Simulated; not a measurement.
We consider chalcopyrite ZnSnAs2, described by rVV10 (plane waves, PAW).

Run with plane-wave cutoff 500 eV, scalar-relativistic PAW data made under PBE.

Computed at the level's own relaxed cell.

Task: What does this level give for the equilibrium volume per atom, lattice constant a and lattice parameter c?

Result: 
* **equilibrium volume per atom**: 26.69 Å³/atom
* **lattice constant a**: 5.966 Å
* **lattice parameter c**: 11.996 Å

Note: the volume lies 7 % above that of the published cell.

Spin–orbit coupling is not included.

Static lattice: no zero-point or thermal effects.

It cost around 9 core-minutes (rough) of CPU time.

The program is a code for electronic structure.
